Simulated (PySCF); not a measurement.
Identify the unknown among the candidates.

All candidates are C5H10O.

| technique | computed result |
| --- | --- |
| Polarisability | 62.3 au [CAM-B3LYP/def2-SVPD] |
| UV, strongest line | among the 8 lowest singlet transitions: S6 at 8.46 eV (147 nm, f = 0.044) [TDDFT CAM-B3LYP/def2-SVPD] |
| Triplet | lowest triplet excitation (Tamm–Dancoff): 6.70 eV [TDA CAM-B3LYP/def2-SVPD] |
| 13C NMR | chemical shifts (computed TMS as zero) by class: 75.4 (1 C), 37.4 (1 C), 24.2 (2 C), 17.1 (1 C) ppm [GIAO PBE0/pcSseg-1] |
| Rotational structure | rotational constants A, B, C: 8.282, 2.259, 1.945 GHz [GFN2-xTB] |
| Couplings | largest of the computed one-bond spin–spin couplings (means over like bonds): 13C–1H +145.8 (×2), 13C–1H +141.2, 13C–1H +140.7 (×2), 13C–1H +140.4, 13C–1H +139.2, 13C–1H +135.7 (×2), 17O–1H -70.4, 13C–13C +35.9 Hz [B3LYP/pcJ-1, spin–dipole term left out] |
| NMR, other nuclei | isotropic shieldings of nuclei other than C and H, by class: 300 (1 O) ppm [GIAO PBE0/pcSseg-1] |
| UV, first state | lowest singlet excitation: 7.01 eV (177 nm, f = 0.007) [TDDFT CAM-B3LYP/def2-SVPD] |
| Dipole | 1.90 D [CAM-B3LYP/def2-SVPD] |

Electronic properties: PySCF, gas phase, density fitting. Levels stand in brackets. The structure is a single GFN2-xTB conformer in the gas phase; no vibrational or solvent corrections. Each NMR value is the plain mean over a class of atoms that symmetry, rotation or inversion makes alike.

Problem. Which candidate is it?
A. `OCC1CCC1`
B. `CO[C@@H]1C[C@@H]1C`
C. `C[C@H](O)C1CC1`
D. `CC(=O)C(C)C`
E. `CCCCC=O`

Solution. A. It is `OCC1CCC1`. Numbering: `[OH:1][CH2:2][CH:3]1[CH2:4][CH2:5][CH2:6]1`. Its formula, C5H10O, gives 1 degree of unsaturation: 1 ring and 0 π bonds in the structure found. 5 carbons fall into 4 classes; from least to most shielded: carbinol carbon (C–OH) [C2] (75.4 ppm), four-membered-ring carbon [C3] (37.4 ppm), four-membered-ring carbon [C4/C6] (24.2 ppm, 2 C, up to 3.7 ppm apart in this geometry), four-membered-ring carbon [C5] (17.1 ppm). The other shieldings belong to: 300 ppm, alcohol oxygen [O1]. The couplings run between: +145.8 Hz, carbinol carbon (C–OH) [C2] and its hydrogen (with 1 like pair); +141.2 Hz, four-membered-ring carbon [C3] and its hydrogen; +140.7 Hz, four-membered-ring carbon [C4] and its hydrogen (with 1 like pair); +140.4 Hz, four-membered-ring carbon [C5] and its hydrogen; +139.2 Hz, four-membered-ring carbon [C5] and its hydrogen; +135.7 Hz, four-membered-ring carbon [C4] and its hydrogen (with 1 like pair); -70.4 Hz, alcohol oxygen [O1] and its hydrogen; +35.9 Hz, carbinol carbon (C–OH) [C2] and four-membered-ring carbon [C3]. The optimised geometry has point group C1 and is an asymmetric top.

The others, at the same levels:
- `CCCCC=O` fails: it has 5 carbon classes against 4; its computed 13C shifts are 206.0 (1 C), 51.7 (1 C), 28.3 (1 C), 27.2 (1 C), 17.1 (1 C) ppm, rotational constant A is 10.347 GHz (against 8.282 GHz) and smallest rotational constant is 1.345 GHz (against 1.945 GHz).
- `C[C@H](O)C1CC1` fails: it has 5 carbon classes against 4; its computed 13C shifts are 78.4 (1 C), 27.2 (1 C), 23.4 (1 C), 5.9 (1 C), 5.6 (1 C) ppm, rotational constant A is 6.061 GHz (against 8.282 GHz) and smallest rotational constant is 2.029 GHz (against 1.945 GHz).
- `CC(=O)C(C)C` fails: its computed lowest singlet excitation is 4.50 eV (276 nm, f = 0.000) (against 7.01 eV), lowest triplet excitation (Tamm–Dancoff) is 3.94 eV (against 6.70 eV) and rotational constant A is 4.785 GHz (against 8.282 GHz).
- `CO[C@@H]1C[C@@H]1C` fails: it has 5 carbon classes against 4; its computed 13C shifts are 61.8 (1 C), 60.3 (1 C), 15.7 (1 C), 14.1 (1 C), 12.0 (1 C) ppm, rotational constant A is 6.819 GHz (against 8.282 GHz) and smallest rotational constant is 2.117 GHz (against 1.945 GHz).

Each candidate is one conformer, not necessarily the lowest. The conformers computed, where there is a choice (atom-mapped SMILES and torsion angles):
- `[OH:1][CH2:2][CH:3]1[CH2:4][CH2:5][CH2:6]1`: O1–C2–C3–C4 75°, H–O1–C2–C3 -55°
- `[CH3:1][CH2:2][CH2:3][CH2:4][CH:5]=[O:6]`: C1–C2–C3–C4 180°, C2–C3–C4–C5 180°, C3–C4–C5–O6 0°
- `[CH3:1][C@H:2]([OH:3])[CH:4]1[CH2:5][CH2:6]1`: C1–C2–C4–C5 -161°, H–O3–C2–C1 -64°
- `[CH3:1][C:2](=[O:3])[CH:4]([CH3:5])[CH3:6]`: C1–C2–C4–C5 149°
- `[CH3:1][O:2][C@@H:3]1[CH2:4][C@@H:5]1[CH3:6]`: C1–O2–C3–C4 -82°

Wall time of the runs with 16 atoms in the input: PBE0/pcSseg-1 NMR shielding (4 runs), 14 to 18 s each; TDDFT PBE0/def2-SVPD, 27 s; TDDFT CAM-B3LYP/def2-SVPD (2 runs), 40 to 41 s each; B3LYP/pcJ-1 indirect spin-spin coupling, 41 s. They ran on one thread of Arm Neoverse V2 (where recorded). This isn't a like-for-like benchmark. Some hosts were shared with other jobs.
